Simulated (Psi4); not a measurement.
# C2H6 (ethane): B3LYP/6-31G(d) (Cartesian functions)

What is the vertical ionisation energy of C2H6 (ethane) at B3LYP/6-31G* (Cartesian functions)? 

The results are computed with Psi4 1.11.

4 further runs of the same task are left out: 4 that didn't finish.

## Step 1: The molecule

C2H6: 8 atoms, total charge 0, spin state singlet. As SMILES, `CC`. The coordinates come from a PBE0-D4/def2-TZVP relaxation.

Bond lengths: C1–C2 1.519 Å, C1–H3 1.093 Å, C1–H4 1.093 Å, C1–H5 1.093 Å, C2–H6 1.093 Å, C2–H7 1.093 Å, C2–H8 1.093 Å. Some angles: C1–C2–H6 111.4°, C1–C2–H7 111.4°, C1–C2–H8 111.4°, C2–C1–H3 111.4°, C2–C1–H4 111.4°, C2–C1–H5 111.4°, H6–C2–H7 107.5°, H6–C2–H8 107.5°, H7–C2–H8 107.5°, H3–C1–H4 107.5°.

## Step 2: Energy and gradient at B3LYP/6-31G(d) (Cartesian functions)

The input, input.json:

```json
{
  "schema_name": "qcschema_input",
  "schema_version": 1,
  "molecule": {
    "schema_name": "qcschema_molecule",
    "schema_version": 2,
    "symbols": ["C", "C", "H", "H", "H", "H", "H", "H"],
    "geometry": [-0.6175625, 0.24982179, -1.27084082, 0.6175625, -0.24982179, 1.27084082, 0.13322569, -1.00079896, -2.732355, -2.65903363, -0.04856596, -1.18863773, -0.29971056, 2.19246025, -1.89426147, -0.13303672, 1.00079896, 2.732355, 2.65903363, 0.04837699, 1.18844876, 0.29952159, -2.19227128, 1.89445044],
    "molecular_charge": 0,
    "molecular_multiplicity": 1,
    "fix_symmetry": "c1"
  },
  "driver": "gradient",
  "model": {
    "method": "b3lyp",
    "basis": "6-31G*"
  },
  "keywords": {
    "puream": false,
    "e_convergence": 1e-09,
    "d_convergence": 1e-08,
    "scf_type": "pk",
    "dft_radial_points": 99,
    "dft_spherical_points": 590,
    "scf_properties": ["MULLIKEN_CHARGES", "DIPOLE", "WIBERG_LOWDIN_INDICES"]
  }
}
```

Run with:

```console
$ psi4 --qcschema input.json -n 1 --memory 1600MB
```

stdout:

```text
[...]
  Running in c1 symmetry.
[...]
  Nuclear repulsion =   42.328529514995367
[...]
  Multiplicity = 1
[...]
  Nalpha       = 9
  Nbeta        = 9
[...]
    Number of basis functions: 42
[...]
   @RKS iter   1:   -79.58050997310751   -2.71267e-01   1.63804e-02 DIIS/ADIIS
[...]
   @RKS iter   9:   -79.83029678643268   -1.36424e-12   5.28011e-10 DIIS
[...]
    Orbital Energies [Eh]
    ---------------------
    Doubly Occupied:
       1A    -10.170356     2A    -10.170127     3A     -0.750277
       4A     -0.612283     5A     -0.431702     6A     -0.431687
       7A     -0.364859     8A     -0.339566     9A     -0.339546
[...]
  @RKS Final Energy:   -79.83029678643268
   => Energetics <=
    Nuclear Repulsion Energy =             42.3285295149953669
    One-Electron Energy =                -189.4742019152676562
    Two-Electron Energy =                  77.9148137939498326
    DFT Exchange-Correlation Energy =     -10.5994381801102051
    Empirical Dispersion Energy =           0.0000000000000000
    VV10 Nonlocal Energy =                  0.0000000000000000
    Total Energy =                        -79.8302967864326831
[...]
 Multipole Moments:
 ------------------------------------------------------------------------------------
     Multipole            Electronic (a.u.)      Nuclear  (a.u.)        Total (a.u.)
 ------------------------------------------------------------------------------------
 L = 1.  Multiply by 2.5417464519 to convert [e a0] to [Debye]
 Dipole X            :         -0.0000051            0.0000000           -0.0000051
 Dipole Y            :         -0.0000107            0.0000000           -0.0000107
 Dipole Z            :          0.0000216            0.0000000            0.0000216
 Magnitude           :                                                    0.0000246
[...]
  Mulliken Charges: (a.u.)
   Center  Symbol    Alpha    Beta     Spin     Total
       1     C     3.21664  3.21664  0.00000 -0.43328
       2     C     3.21664  3.21664  0.00000 -0.43328
       3     H     0.42779  0.42779  0.00000  0.14442
       4     H     0.42778  0.42778  0.00000  0.14443
       5     H     0.42779  0.42779  0.00000  0.14443
       6     H     0.42779  0.42779  0.00000  0.14442
       7     H     0.42778  0.42778  0.00000  0.14443
       8     H     0.42778  0.42778  0.00000  0.14443
   Total alpha =  9.00000, Total beta =  9.00000, Total charge =  0.00000
[...]
  -Total Gradient:
     Atom            X                  Y                   Z
    ------   -----------------  -----------------  -----------------
       1        0.001554215784    -0.000634183340     0.003290359307
       2       -0.001554041927     0.000623774756    -0.003273278859
       3       -0.000791638509     0.001409783392     0.001830607344
       4        0.002446843870     0.000319354341     0.000039129912
       5       -0.000295591577    -0.002281883657     0.000871216654
       6        0.000798060872    -0.001434160892    -0.001841771557
       7       -0.002453189503    -0.000319734013    -0.000045071892
       8        0.000295341316     0.002317049297    -0.000871191068
[...]
```

The result, in JSON:

```text
{
 "driver": "gradient",
 "model": {
  "method": "b3lyp",
  "basis": "6-31G*"
 },
 "success": true,
 "return_result": [0.0015542157839648352, -0.0006341833399689809, 0.0032903593065882475, -0.0015540419270598932, 0.0006237747559736063, -0.0032732788594448947, -0.0007916385091189804, 0.0014097833924279768, 0.0018306073443200288, 0.0024468438699015715, 0.00031935434087372594, 3.912991183336635e-05, -0.0002955915767240136, -0.0022818836565527967, 0.000871216654062576, 0.0007980608723560517, -0.0014341608915568183, -0.0018417715568051218, -0.0024531895033467754, -0.00031973401284939723, -4.5071892208536045e-05, 0.00029534131628094, 0.002317049296896523, -0.0008711910679302937],
 "properties": {
  "calcinfo_nbasis": 42,
  "calcinfo_nmo": 42,
  "calcinfo_nalpha": 9,
  "calcinfo_nbeta": 9,
  "calcinfo_natom": 8,
  "nuclear_repulsion_energy": 42.32852951499537,
  "return_energy": -79.83029678643268,
  "return_gradient": [0.0015542157839648352, -0.0006341833399689809, 0.0032903593065882475, -0.0015540419270598932, 0.0006237747559736063, -0.0032732788594448947, -0.0007916385091189804, 0.0014097833924279768, 0.0018306073443200288, 0.0024468438699015715, 0.00031935434087372594, 3.912991183336635e-05, -0.0002955915767240136, -0.0022818836565527967, 0.000871216654062576, 0.0007980608723560517, -0.0014341608915568183, -0.0018417715568051218, -0.0024531895033467754, -0.00031973401284939723, -4.5071892208536045e-05, 0.00029534131628094, 0.002317049296896523, -0.0008711910679302937],
  "scf_one_electron_energy": -189.47420191526766,
  "scf_two_electron_energy": 77.91481379394983,
  "scf_xc_energy": -10.599438180110205,
  "scf_dipole_moment": [-5.081554464214655e-06, -1.065893408114249e-05, 2.1621839484842198e-05],
  "scf_total_energy": -79.83029678643268,
  "scf_total_gradient": [0.0015542157839648352, -0.0006341833399689809, 0.0032903593065882475, -0.0015540419270598932, 0.0006237747559736063, -0.0032732788594448947, -0.0007916385091189804, 0.0014097833924279768, 0.0018306073443200288, 0.0024468438699015715, 0.00031935434087372594, 3.912991183336635e-05, -0.0002955915767240136, -0.0022818836565527967, 0.000871216654062576, 0.0007980608723560517, -0.0014341608915568183, -0.0018417715568051218, -0.0024531895033467754, -0.00031973401284939723, -4.5071892208536045e-05, 0.00029534131628094, 0.002317049296896523, -0.0008711910679302937],
  "scf_iterations": 9
 }
}
```

It took 6.3 s on 1 thread of AMD EPYC 9R45 (Zen 5), shared host; peak memory 0.79 GiB.

## Step 3: The doublet cation, same level

The input, c2h6.xyz:

```xyz
8
C2H6
C     -0.326800     0.132200    -0.672500
C      0.326800    -0.132200     0.672500
H      0.070500    -0.529600    -1.445900
H     -1.407100    -0.025700    -0.629000
H     -0.158600     1.160200    -1.002400
H     -0.070400     0.529600     1.445900
H      1.407100     0.025600     0.628900
H      0.158500    -1.160100     1.002500
```

The input, c2h6.py:

```python
import psi4

psi4.set_memory('1600 MB')
psi4.set_num_threads(1)
psi4.set_output_file('output.dat', False)

with open('c2h6.xyz') as f:
    atoms = ''.join(f.readlines()[2:])
geom = psi4.geometry('1 2\n' + atoms + 'symmetry c1')

psi4.set_options({
    'basis': '6-31G*',
    'reference': 'uks',
    'puream': False,
    'e_convergence': 1e-09,
    'd_convergence': 1e-08,
    'scf_type': 'pk',
    'dft_radial_points': 99,
    'dft_spherical_points': 590,
    'maxiter': 100,
})

E = psi4.gradient('B3LYP', molecule=geom)
print('gradient / Eh bohr^-1')
print(E.np.round(6))
```

Run with:

```console
$ python c2h6.py
```

output.dat, shortened:

```text
[...]
  Running in c1 symmetry.
[...]
  Nuclear repulsion =   42.328529513041303
[...]
  Multiplicity = 2
[...]
  Nalpha       = 9
  Nbeta        = 8
[...]
    Number of basis functions: 42
[...]
   @UKS iter   1:   -79.27521322583110    3.40301e-02   1.09008e-02 DIIS/ADIIS
[...]
   @UKS iter  20:   -79.38294780920077   -7.24754e-13   4.30901e-09 DIIS
[...]
   @S^2 Observed:                7.528224793E-01
[...]
  @UKS Final Energy:   -79.38294780920077
   => Energetics <=
    Nuclear Repulsion Energy =             42.3285295130413033
    One-Electron Energy =                -184.0465829586718769
    Two-Electron Energy =                  72.6355088007158400
    DFT Exchange-Correlation Energy =     -10.3004031642860312
    Empirical Dispersion Energy =           0.0000000000000000
    VV10 Nonlocal Energy =                  0.0000000000000000
    Total Energy =                        -79.3829478092007719
[...]
 Multipole Moments:
 ------------------------------------------------------------------------------------
     Multipole            Electronic (a.u.)      Nuclear  (a.u.)        Total (a.u.)
 ------------------------------------------------------------------------------------
 L = 1.  Multiply by 2.5417464519 to convert [e a0] to [Debye]
 Dipole X            :          0.0000188            0.0000000            0.0000188
 Dipole Y            :          0.0000032           -0.0000000            0.0000032
 Dipole Z            :         -0.0000038            0.0000000           -0.0000038
 Magnitude           :                                                    0.0000195
[...]
  -Total Gradient:
     Atom            X                  Y                   Z
    ------   -----------------  -----------------  -----------------
       1       -0.000061375140    -0.025517961105    -0.082286200344
       2        0.000072150359     0.025513398583     0.082304983771
       3       -0.003845093888     0.015030767972     0.035227342299
       4        0.009648519712     0.023746034265     0.004382938169
       5       -0.021441319929    -0.005795274942     0.013747140479
       6        0.003845622354    -0.015052648904    -0.035240033624
       7       -0.009660065997    -0.023748302866    -0.004386447125
       8        0.021441562771     0.005823986889    -0.013749723883
[...]
```

Standard output:

```text
gradient / Eh bohr^-1
[[-6.1000e-05 -2.5518e-02 -8.2286e-02]
 [ 7.2000e-05  2.5513e-02  8.2305e-02]
 [-3.8450e-03  1.5031e-02  3.5227e-02]
 [ 9.6490e-03  2.3746e-02  4.3830e-03]
 [-2.1441e-02 -5.7950e-03  1.3747e-02]
 [ 3.8460e-03 -1.5053e-02 -3.5240e-02]
 [-9.6600e-03 -2.3748e-02 -4.3860e-03]
 [ 2.1442e-02  5.8240e-03 -1.3750e-02]]
```

It took 17 s on 1 thread of AMD EPYC 9R45 (Zen 5), shared host; peak memory 0.79 GiB.

## Step 4: What came out

At B3LYP/6-31G* (Cartesian functions):

```
                                          quantity         value
                        singlet C2H6: total energy  -79.83030 Eh
                       singlet C2H6: dipole moment        0.00 D
                         singlet C2H6: HOMO energy      -9.24 eV
                         singlet C2H6: LUMO energy       2.87 eV
                       singlet C2H6: HOMO–LUMO gap      12.11 eV
            singlet C2H6: largest force on an atom    0.190 eV/Å
                      doublet cation: total energy  -79.38295 Eh
doublet cation: HOMO energy (highest over α and β)     -16.80 eV
 doublet cation: LUMO energy (lowest over α and β)     -15.11 eV
                              doublet cation: ⟨S²⟩         0.753
          doublet cation: largest force on an atom    4.431 eV/Å
vertical ionisation energy (to the doublet cation)     12.173 eV
```

**Reading.** The vertical ionisation energy comes to 12.17 eV (1175 kJ/mol). The negative HOMO energy of the first species, 9.24 eV, lies 2.93 eV below that difference.
